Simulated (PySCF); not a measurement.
## Property card for `C=C(C)NC=O`

Compound: C4H7NO.
Numbering: `[CH2:1]=[C:2]([CH3:3])[NH:4][CH:5]=[O:6]` (hydrogens: H7, H8 on C1; H9, H10, H11 on C3; H12 on N4; H13 on C5)

Some functional groups and rings: amide and C=C double bond.

From PBE0-D3(BJ)/def2-SVP geometry optimisation, gas phase (PySCF):

- Point group: Cs
- Rotational constants A, B, C: 7.403, 2.681, 1.992 GHz

From wB97X-D/def2-SVPD ground state and vertical TDDFT (core frozen in the response) (PySCF):

* Dipole moment: 2.98 D
* HOMO energy: -8.51 eV
* LUMO energy: 1.31 eV
* HOMO–LUMO gap: 9.82 eV
* Lowest singlet excitation: 5.44 eV (228 nm, f = 0.001)
* Strongest line among the 6 lowest singlet transitions: S2 at 5.97 eV (208 nm, f = 0.506)
* Static isotropic polarisability: 64.4 au
* Electronic spatial extent ⟨r²⟩ about the centre of nuclear charge: 613 bohr²

Monoisotopic mass from the formula: 85.0528 u.

The rotational constants make it an asymmetric top with κ = (2B − A − C)/(A − C) = -0.75, nearer the prolate limit (−1). No computed singlet falls in the visible range (750 to 380 nm, 1.65 to 3.26 eV); S1 lies 2.18 eV above its blue end. With B = h/(8π²I), that is 505.379 GHz u Å² over I, the principal moments of inertia are 68.3, 188.5 and 253.6 u Å² (most abundant isotopes); the inertial defect Ic − Ia − Ib is -3.2 u Å² (zero for a rigid planar frame, negative otherwise).

Conformer computed: `[CH2:1]=[C:2]([CH3:3])[NH:4][CH:5]=[O:6]`: C1–C2–N4–C5 180°, C2–N4–C5–O6 0°.

One conformer stands for the species.

Wall time of the runs with 13 atoms in the input: TDDFT wB97X-D/def2-SVPD, 26 s; PBE0-D3(BJ)/def2-SVP geometry optimisation, 41 s. They ran on one thread of Intel Xeon Platinum 8488C. This isn't a like-for-like benchmark. The hosts were shared with other jobs, which can slow a run.
